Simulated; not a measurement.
Gas-phase electronic energies from the program, PBE0-D4/def2-TZVP geometries. CBS: MP2 limit from def2 TZ/QZ plus the TZ coupled-cluster correction, frozen cores. Functionals use def2-TZVPP. B3LYP here is the variant with VWN-RPA as its local correlation; programs differ in this. HSE06 is defined as in plane-wave codes. Each species was taken in one conformer, which may not be the lowest.

`FC1CC(=S)O1` → `C#CC(O)(F)S`  (isomerisation)

| level | ΔE (kcal/mol) | difference from CCSD(T)/CBS |
| --- | --- | --- |
| LDA (SPW92) | 35.9 | 10.0 |
| PBE-D4 | 33.1 | 7.2 |
| revPBE-D4 | 32.9 | 7.0 |
| BLYP-D4 | 27.1 | 1.2 |
| B97M-V | 31.7 | 5.8 |
| PBE0-D4 | 33.4 | 7.5 |
| B3LYP-D4 | 28.0 | 2.1 |
| r2SCANh-D4 | 32.0 | 6.1 |
| r2SCAN0-D4 | 32.1 | 6.2 |
| HSE06-D4 | 33.5 | 7.6 |
| CAM-B3LYP-D4 | 28.4 | 2.5 |
| ωB97X-V | 31.4 | 5.5 |
| ωB97M-V | 28.5 | 2.6 |
| B2PLYP | 27.5 | 1.6 |
| revPBE | 32.7 | 6.8 |
| r2SCAN | 31.9 | 6.0 |
| PBE0 | 33.5 | 7.6 |
| B3LYP | 28.2 | 2.3 |
| r2SCANh | 32.0 | 6.1 |
| r2SCAN0 | 32.2 | 6.3 |
| HSE06 | 33.7 | 7.8 |
| BHLYP | 28.2 | 2.3 |
| CAM-B3LYP | 28.6 | 2.7 |
| LC-ωPBE | 33.3 | 7.4 |
| RPA@PBE/def2-TZVPP | 29.9 | 4.0 |
| HF/def2-SVP | 26.0 | 0.1 |
| MP2/def2-SVP | 27.7 | 1.8 |
| CCSD/def2-SVP | 27.2 | 1.3 |
| CCSD(T)/def2-SVP | 28.2 | 2.3 |
| HF/def2-TZVPP | 25.4 | -0.5 |
| MP2/def2-TZVPP | 26.9 | 1.0 |
| SCS-MP2/def2-TZVPP | 26.0 | 0.1 |
| CCSD/def2-TZVPP | 26.5 | 0.6 |
| CCSD(T)/def2-TZVPP | 27.3 | 1.4 |
| HF/def2-QZVPP | 25.4 | -0.5 |
| MP2/def2-QZVPP | 26.1 | 0.2 |
| SCS-MP2/def2-QZVPP | 25.2 | -0.7 |
| HF/CBS(def2) | 25.4 | -0.5 |
| MP2/CBS(def2) | 25.5 | -0.4 |
| CCSD/CBS(def2) | 25.1 | -0.8 |
| CCSD(T)/CBS | 25.9 | 0 |

Largest T1 diagnostic among the species: 0.016.

In def2-TZVPP, CCSD(T) changes the Hartree–Fock value by +2.0 kcal/mol (the triples alone add +0.9 kcal/mol) and MP2 changes it by +1.6 kcal/mol. Leaving LDA and LC-ωPBE aside and taking each functional with its dispersion term where it has one, the values spread over 6.4 kcal/mol, from BLYP-D4 to HSE06-D4. LDA lies +2.8 kcal/mol from PBE without D4. From BLYP to BHLYP (50 % exact exchange), in def2-TZVPP and without D4, ΔE moves by +0.9 kcal/mol.

CCSD(T)/CBS has its own doubt, a few kJ/mol and more with outer-core shells, so smaller differences from it don't rank the levels.

Wall times of runs on species here (9 atoms): revPBE-D4/def2-TZVPP single point (2 runs), 1.5 to 1.8 s each; LC-wPBE/def2-TZVPP single point (2 runs), 2 to 2.3 s each; B3LYP-D4/def2-TZVPP single point (2 runs), 3.4 to 3.8 s each; wB97X-V/def2-TZVPP single point (2 runs), 4.9 to 5.5 s each; MP2/def2-QZVPP single point (2 runs), 15 to 19 s each; PBE0-D4/def2-TZVP vibrational analysis (2 runs), 1.8 to 2 min each. They ran on 4 threads of AMD EPYC 7B13. The hosts were shared, so the times are rough. The program was a development build.
